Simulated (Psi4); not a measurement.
# Si2NH6 (SMILES [SiH2]N[SiH3]): U-wB97M-V/cc-pVDZ

Aim: the vertical ionisation energy of Si2NH6 at U-wB97M-V/cc-pVDZ, from 2 runs. 

The calculation is run with Psi4 1.11.

3 further runs of the same task are left out: 3 set aside as unsound or not needed. Runs told in other sessions of the task aren't counted.

## Step 1: The molecule

Si2NH6: 9 atoms, total charge 0, spin state doublet. As SMILES, `[SiH2]N[SiH3]`. The coordinates come from a PBE0-D4/def2-TZVP relaxation. This is one conformer, not always the lowest.

Bond lengths: Si1–N2 1.730 Å, N2–Si3 1.731 Å, Si1–H4 1.491 Å, Si1–H5 1.494 Å, N2–H6 1.011 Å, Si3–H7 1.488 Å, Si3–H8 1.483 Å, Si3–H9 1.488 Å. Some angles: Si1–N2–Si3 128.1°, Si1–N2–H6 115.1°, Si3–N2–H6 116.2°, N2–Si1–H4 107.7°, N2–Si1–H5 108.7°, N2–Si3–H7 111.1°, N2–Si3–H8 107.0°, N2–Si3–H9 112.0°, H4–Si1–H5 110.7°, H7–Si3–H8 109.8°.

## Step 2: A single-point energy at U-wB97M-V/cc-pVDZ

calc.inp

```
memory 2200 MB

molecule mol {
  0 2
  Si    -2.26937210     1.74856358    -1.79221626
  N      0.37208707     1.18259061     0.04762110
  Si     1.15594547    -1.55052029     1.66333693
  H     -3.05474228    -0.70297812    -2.93757926
  H     -1.59285015     3.61580197    -3.80005026
  H      1.44393973     2.71988281     0.41989714
  H      3.74657101    -2.41223540     0.99286211
  H     -0.71469442    -3.50241840     0.92313121
  H      1.08016745    -1.18618109     4.45106091
  units au
  symmetry c1
}

set globals {
  basis cc-pVDZ
  reference uks
  puream true
  e_convergence 1e-09
  d_convergence 1e-08
  scf_type pk
  dft_radial_points 99
  dft_spherical_points 590
  maxiter 100
}

energy("wb97m-v")
```

Started as:

```console
$ psi4 -n 1 calc.inp calc.out
```

calc.out:

```text
[...]
  Running in c1 symmetry.
[...]
  Nuclear repulsion =  147.533691585617134
[...]
  Multiplicity = 2
[...]
  Nalpha       = 21
  Nbeta        = 20
[...]
    Number of basis functions: 80
[...]
   @UKS iter   1:  -637.08934456683562   -4.85477e-01   6.93826e-03 ADIIS/DIIS
[...]
   @UKS iter  12:  -637.23132053974734   -2.04636e-11   9.15657e-09 DIIS
[...]
   @S^2 Observed:                7.514917856E-01
[...]
    Orbital Energies [Eh]
    ---------------------
    Alpha Occupied:
       1A    -66.438024     2A    -66.431184     3A    -14.509350
       4A     -5.463122     5A     -5.456096     6A     -3.777763
       7A     -3.776500     8A     -3.776114     9A     -3.772894
      10A     -3.769596    11A     -3.768323    12A     -0.979314
      13A     -0.669190    14A     -0.645374    15A     -0.546272
      16A     -0.483654    17A     -0.465370    18A     -0.441893
      19A     -0.428603    20A     -0.391802    21A     -0.262095
    Alpha Virtual:
      22A      0.080348    23A      0.126075    24A      0.135822
      25A      0.148057    26A      0.157753    27A      0.169276
[...]
  @UKS Final Energy:  -637.23132053974734
   => Energetics <=
    Nuclear Repulsion Energy =            147.5336915856171345
    One-Electron Energy =               -1173.5695321752891687
    Two-Electron Energy =                 426.7988746182652449
    DFT Exchange-Correlation Energy =     -38.1614979538852879
    Empirical Dispersion Energy =           0.0000000000000000
    VV10 Nonlocal Energy =                  0.1671433855447578
    Total Energy =                       -637.2313205397473439
  UHF NO Occupations:
  HONO-2 :   19  A 1.9999131
  HONO-1 :   20  A 1.9994407
[...]
 Multipole Moments:
 ------------------------------------------------------------------------------------
     Multipole            Electronic (a.u.)      Nuclear  (a.u.)        Total (a.u.)
 ------------------------------------------------------------------------------------
 L = 1.  Multiply by 2.5417464519 to convert [e a0] to [Debye]
 Dipole X            :         -1.1403458            1.4243407            0.2839949
 Dipole Y            :          1.7797283           -1.5412695            0.2384588
 Dipole Z            :          0.0424624            0.1368717            0.1793342
 Magnitude           :                                                    0.4119180
[...]
```

It took 3.1 min on 1 thread of Intel Xeon Platinum 8488C (Sapphire Rapids), shared host; peak memory 1.3 GiB.

## Step 3: The singlet cation

input.dat

```
memory 2200 MB

molecule m {
  1 1
  Si
  N 1 r2
  Si 2 r3 1 a3
  H 1 r4 2 a4 3 d4
  H 1 r5 4 a5 2 d5
  H 2 r6 1 a6 4 d6
  H 3 r7 2 a7 6 d7
  H 3 r8 7 a8 2 d8
  H 3 r9 8 a9 7 d9

  r2 = 1.729579
  r3 = 1.730569
  a3 = 128.06397
  r4 = 1.490996
  a4 = 107.66373
  d4 = -30.47035
  r5 = 1.49446
  a5 = 110.67364
  d5 = 118.70779
  r6 = 1.011092
  a6 = 115.06975
  d6 = 159.24056
  r7 = 1.487678
  a7 = 111.05196
  d7 = -62.8155
  r8 = 1.483312
  a8 = 109.7886
  d8 = 118.0655
  r9 = 1.488286
  a9 = 109.51032
  d9 = -117.82574
  units angstrom
  symmetry c1
  no_reorient
  no_com
}

set {
  basis                cc-pVDZ
  puream               true
  e_convergence        1e-09
  d_convergence        1e-08
  scf_type             pk
  dft_radial_points    99
  dft_spherical_points 590
}

e_tot = energy('wb97m-v')
```

Started as:

```console
$ psi4 input.dat output.dat -n 1
```

output.dat:

```text
[...]
  Running in c1 symmetry.
[...]
  Nuclear repulsion =  147.533664529190872
[...]
  Multiplicity = 1
[...]
  Nalpha       = 20
  Nbeta        = 20
[...]
    Number of basis functions: 80
[...]
   @RKS iter   1:  -636.81722792384460   -2.13362e-01   6.45334e-03 ADIIS/DIIS
[...]
   @RKS iter  12:  -636.95984879206321   -3.97904e-12   4.47808e-09 DIIS
[...]
    Orbital Energies [Eh]
    ---------------------
    Doubly Occupied:
       1A    -66.721818     2A    -66.609290     3A    -14.761173
       4A     -5.742969     5A     -5.636516     6A     -4.060316
       7A     -4.055246     8A     -4.053870     9A     -3.952357
      10A     -3.948985    11A     -3.948619    12A     -1.212725
      13A     -0.890237    14A     -0.859118    15A     -0.760002
      16A     -0.698337    17A     -0.670993    18A     -0.660589
      19A     -0.601738    20A     -0.574640
[...]
  @RKS Final Energy:  -636.95984879206321
   => Energetics <=
    Nuclear Repulsion Energy =            147.5336645291908724
    One-Electron Energy =               -1164.4092043837181336
    Two-Electron Energy =                 417.7694375194822669
    DFT Exchange-Correlation Energy =     -38.0182715695956119
    Empirical Dispersion Energy =           0.0000000000000000
    VV10 Nonlocal Energy =                  0.1645251125772597
    Total Energy =                       -636.9598487920633261
[...]
 Multipole Moments:
 ------------------------------------------------------------------------------------
     Multipole            Electronic (a.u.)      Nuclear  (a.u.)        Total (a.u.)
 ------------------------------------------------------------------------------------
 L = 1.  Multiply by 2.5417464519 to convert [e a0] to [Debye]
 Dipole X            :         -1.3802114            1.1036182           -0.2765932
 Dipole Y            :          1.9371452           -0.9848027            0.9523425
 Dipole Z            :         -2.9489384            1.4950531           -1.4538853
 Magnitude           :                                                    1.7598984
[...]
```

It took 3 min on 1 thread of Intel Xeon Platinum 8488C (Sapphire Rapids), shared host; peak memory 1.3 GiB.

## Step 4: Results

At U-wB97M-V/cc-pVDZ:

```
                                          quantity          value
                      doublet Si2NH6: total energy  -637.23132 Eh
                     doublet Si2NH6: dipole moment         1.05 D
doublet Si2NH6: HOMO energy (highest over α and β)       -7.13 eV
 doublet Si2NH6: LUMO energy (lowest over α and β)       -0.12 eV
                              doublet Si2NH6: ⟨S²⟩          0.751
                      singlet cation: total energy  -636.95985 Eh
                       singlet cation: HOMO energy      -15.64 eV
                       singlet cation: LUMO energy       -7.59 eV
                     singlet cation: HOMO–LUMO gap        8.05 eV
vertical ionisation energy (to the singlet cation)       7.387 eV
```

In words: Removing an electron at fixed nuclei costs 7.39 eV (713 kJ/mol). 
